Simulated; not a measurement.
Born–Oppenheimer molecular dynamics of CH3NSi (6 atoms, charge 0, multiplicity 1). It starts at the highest image of a converged band. Of that band: Neighbouring images differ by up to 1.7 eV, so the band resolves the path poorly. A vibrational analysis at the climbing image gives one clearly imaginary mode, 1595i cm⁻¹: a first-order saddle point.

Computed with RKS PBE0-D4/STO-3G.

```
ensemble                      : NVE (velocity Verlet)
time step                     : 0.5 fs
steps asked                   : 200
starting velocities drawn for : 300 K
seed                          : 6462
```

First frame:

```xyz
6
Properties=species:S:1:pos:R:3
C -1.076 -0.806 0.015
N 0.279 -1.022 0.445
Si 0.013 0.749 -0.033
H -0.229 -1.577 -0.604
H 0.923 1.137 -1.083
H 0.133 1.456 1.213
```

What does the run give?

All steps were run.

```json
{
 "steps done": "200",
 "time covered": "100 fs",
 "mean temperature over the second half": "3647 K",
 "spread of the potential energy over the second half": "110.8 meV per atom",
 "mean potential energy of the second half above the start": "-288.8 meV per atom"
}
```

The conserved energy stayed within 1.9 meV per atom of its start (net change -0.58 meV per atom), so the integration is sound. The kinetic energy rose, since the run started high on the potential surface and went downhill. A run of 0.1 ps of so small a system gives no equilibrium averages. The orbitals stay closed-shell, which can raise the energy where a bond breaks towards radicals; this wasn't checked here. Limits of this set-up: minimal basis.

What happens to the structure?

Between its relaxed ends the band would form N2–H4 and break C1–H4. These pairs go: N2–H4 1.29 → 2.45 Å, C1–H4 1.30 → 1.11 Å. In the last frame they stand as before the step (other bonds may differ from the relaxed reactants and products). These pairs come and go: their bonding changes 6 times, last at 64 of 100 fs, so the outcome isn't settled. It ends as one piece, CH3NSi. Pairs count as bonded within 1.25 times the sum of covalent radii (0.12 Å more for H–H). Another seed would give other details.

How do temperature and energy run in time?


```csv
time (fs),T (K),potential energy less start (eV),conserved less start (meV/atom)
0,300,0.000,0.00
8,3034,-1.413,0.03
16,4917,-2.388,-0.22
24,1920,-0.838,-0.01
32,3497,-1.652,0.17
40,3881,-1.851,0.00
48,1859,-0.808,-0.40
56,5442,-2.661,-0.34
64,4446,-2.148,-0.67
72,1256,-0.493,0.25
80,5871,-2.887,-1.16
88,3405,-1.608,-0.44
96,3048,-1.422,-0.10
```

Time of the run: 2.4 min on 1 thread of Arm Neoverse V2 (shared host), peak memory 0.076 GiB.
